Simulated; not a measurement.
Born–Oppenheimer molecular dynamics of F2H2Si (5 atoms, charge 0, multiplicity 1). It starts at the highest image of a converged band. Of that band: Neighbouring images differ by up to 1.6 eV, so the band resolves the path poorly. A vibrational analysis at the climbing image gives one clearly imaginary mode, 1200i cm⁻¹: a first-order saddle point.

Level of theory: RKS PBE0-D4/def2-SVP.

```json
{"ensemble": "NVE (velocity Verlet)", "time step": "0.5 fs", "steps asked": "200", "starting velocities drawn for": "300 K", "seed": "10644"}
```

Frames 2.5 fs apart, positions in Å.

Velocities at 65.0 fs (Å/ps):

```
Si 4.94 -6.41 4.20
H -114.49 4.60 -38.41
F -3.92 1.96 -7.25
H 11.32 30.85 -21.06
F 2.09 5.63 4.20
```

```xyz
5
Properties=species:S:1:pos:R:3 time_fs=65.0 energy_less_start_eV=-0.969 T=2803
Si -0.104 0.070 0.319
H -0.452 0.095 1.640
F 1.359 -0.078 0.318
H -1.583 0.566 0.171
F -0.512 -1.211 -0.565
5
Properties=species:S:1:pos:R:3 time_fs=67.5 energy_less_start_eV=-1.227 T=3464
Si -0.102 0.053 0.329
H -0.722 0.089 1.641
F 1.361 -0.072 0.299
H -1.515 0.692 0.070
F -0.507 -1.198 -0.555
5
Properties=species:S:1:pos:R:3 time_fs=70.0 energy_less_start_eV=-2.039 T=5552
Si -0.121 0.037 0.341
H -0.918 0.040 1.742
F 1.386 -0.063 0.279
H -1.349 0.904 -0.119
F -0.502 -1.191 -0.548
5
Properties=species:S:1:pos:R:3 time_fs=72.5 energy_less_start_eV=-2.702 T=7261
Si -0.157 0.023 0.357
H -0.999 -0.045 1.810
F 1.425 -0.051 0.260
H -1.067 1.154 -0.345
F -0.498 -1.191 -0.544
5
Properties=species:S:1:pos:R:3 time_fs=75.0 energy_less_start_eV=-2.838 T=7609
Si -0.201 0.014 0.376
H -0.967 -0.142 1.783
F 1.468 -0.037 0.243
H -0.684 1.365 -0.534
F -0.498 -1.199 -0.544
5
Properties=species:S:1:pos:R:3 time_fs=77.5 energy_less_start_eV=-2.293 T=6204
Si -0.243 0.013 0.395
H -0.861 -0.232 1.678
F 1.505 -0.021 0.229
H -0.262 1.470 -0.625
F -0.501 -1.214 -0.548
5
Properties=species:S:1:pos:R:3 time_fs=80.0 energy_less_start_eV=-1.342 T=3765
Si -0.274 0.019 0.406
H -0.766 -0.314 1.617
F 1.533 -0.005 0.220
H 0.112 1.448 -0.594
F -0.508 -1.233 -0.554
5
Properties=species:S:1:pos:R:3 time_fs=82.5 energy_less_start_eV=-1.109 T=3154
Si -0.289 0.030 0.406
H -0.740 -0.404 1.712
F 1.552 0.010 0.216
H 0.363 1.322 -0.452
F -0.519 -1.254 -0.562
5
Properties=species:S:1:pos:R:3 time_fs=85.0 energy_less_start_eV=-0.779 T=2302
Si -0.291 0.044 0.398
H -0.745 -0.472 1.853
F 1.562 0.023 0.216
H 0.462 1.154 -0.243
F -0.532 -1.274 -0.569
5
Properties=species:S:1:pos:R:3 time_fs=87.5 energy_less_start_eV=-0.209 T=846
Si -0.283 0.051 0.390
H -0.737 -0.482 1.909
F 1.567 0.033 0.220
H 0.452 1.077 -0.053
F -0.548 -1.290 -0.574
5
Properties=species:S:1:pos:R:3 time_fs=90.0 energy_less_start_eV=-0.919 T=2664
Si -0.272 0.047 0.385
H -0.706 -0.430 1.845
F 1.567 0.039 0.228
H 0.412 1.244 0.045
F -0.565 -1.301 -0.576
5
Properties=species:S:1:pos:R:3 time_fs=92.5 energy_less_start_eV=-1.562 T=4318
Si -0.252 0.034 0.382
H -0.670 -0.336 1.697
F 1.560 0.042 0.238
H 0.284 1.552 0.086
F -0.583 -1.306 -0.575
```

Of the whole run (100 fs, mean temperature of the second half 4306 K): The conserved energy stayed within 1.8 meV per atom of its start (net change -0.41 meV per atom), so the integration is sound. The system heated up, since it started high on the potential surface and ran downhill. A run of 0.1 ps of so small a system gives no equilibrium averages. The orbitals stay closed-shell, which can raise the energy where a bond breaks towards radicals; this wasn't checked here.

The run took 3.3 min on 1 thread of Arm Neoverse V2, on a shared host, peak memory 0.098 GiB.
